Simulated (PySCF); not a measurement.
**Substituent chemical shifts**

Parent skeleton `[cH:1]1[cH:2][cH:3][cH:4][cH:5][cH:6]1`; one hydrogen on atom 1 is replaced by X. Hydrogens on one atom are averaged.

PySCF 2.14.0 with density-fitted response routines calculation with coordinates at the GFN2-xTB level and PBE0/pcSseg-1 with gauge-including orbitals; a single conformation, no relativistic terms, no solvent model, rapidly exchanging positions averaged.

Chemical shifts δ = σref − σ; $^{13}$C (σref 186.93) and $^{1}$H (σref 31.72) vs TMS, all at this level.

Parent (X = H): C1 133.9, C2/C6 133.9, C3/C5 133.9, C4 133.9, H(C2)/H(C6) 7.66, H(C3)/H(C5) 7.66, H(C4) 7.66 ppm. Effects are Δδ = δ(X) − δ(H), positive for deshielding.

(1) Give Δδ (ppm) for X = SSiH3, OiPr, OSiH3, isopropenyl, NMe2, CH2NH2, F, N(SiH3)2, SCF3.

(2) Which position responds most, and to which substituents?

## Answers

(1) 
| X | SMILES | C1 | C2/C6 | C3/C5 | C4 | H(C2)/H(C6) | H(C3)/H(C5) | H(C4) |
| --- | --- | --- | --- | --- | --- | --- | --- | --- |
| SSiH3 | [SiH3]Sc1ccccc1 | +6.8 | +7.4 | +1.0 | -0.7 | +0.31 | -0.05 | -0.11 |
| OiPr | CC(C)Oc1ccccc1 | +30.7 | -15.0 | +1.0 | -9.3 | -0.62 | -0.10 | -0.54 |
| OSiH3 | [SiH3]Oc1ccccc1 | +28.4 | -11.8 | +1.2 | -7.6 | -0.59 | -0.06 | -0.42 |
| isopropenyl | C=C(C)c1ccccc1 | +14.7 | -2.5 | -0.1 | -0.8 | -0.01 | -0.04 | -0.10 |
| NMe2 | CN(C)c1ccccc1 | +19.1 | -19.0 | +0.9 | -12.8 | -0.97 | -0.14 | -0.69 |
| CH2NH2 | NCc1ccccc1 | +19.6 | -1.5 | +1.1 | -2.1 | -0.18 | -0.01 | -0.13 |
| F | Fc1ccccc1 | +39.2 | -12.5 | +1.8 | -5.0 | -0.29 | +0.00 | -0.27 |
| N(SiH3)2 | [SiH3]N([SiH3])c1ccccc1 | +24.0 | -8.4 | +0.4 | -8.3 | -0.57 | -0.11 | -0.48 |
| SCF3 | FC(F)(F)Sc1ccccc1 | +0.6 | +10.6 | +1.1 | +2.8 | +0.55 | +0.10 | +0.17 |

(2) C1: from +0.6 ppm with SCF3 to +39.2 ppm with F.

Cost: 10 timed runs behind this (PBE0/pcSseg-1 NMR shielding; inputs of 12 to 22 atoms) took 12 to 67 s of wall time each (median 32 s), on one thread (processor not recorded).
